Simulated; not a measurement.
System: rock-salt CaTe. Method: PBEsol-D3(BJ) (PAW).

Settings: plane-wave cutoff 520 eV, 10×10×10 k mesh, Fermi–Dirac smearing 0.01 eV, scalar-relativistic PAW data made under PBE.

Response to compression and expansion:

| V (Å³/atom) | P (GPa) | direct gap at Γ (eV) | smallest gap on the k mesh (eV) |
|---|---|---|---|
| 27.884 | 3.12 | 2.732 | 0.983 |
| 28.478 | 1.97 | 2.769 | 1.062 |
| 29.071 | 0.92 | 2.803 | 1.135 |
| 29.664 | -0.02 | 2.833 | 1.204 |
| 30.258 | -0.87 | 2.860 | 1.269 |
| 30.851 | -1.63 | 2.884 | 1.330 |
| 31.444 | -2.33 | 2.905 | 1.387 |

The fundamental gap (1.20 eV at the equilibrium volume, with added k points) lies elsewhere than Γ–Γ.

Spin–orbit coupling is not included; with these elements it can move the gap by several tenths of an eV or more.
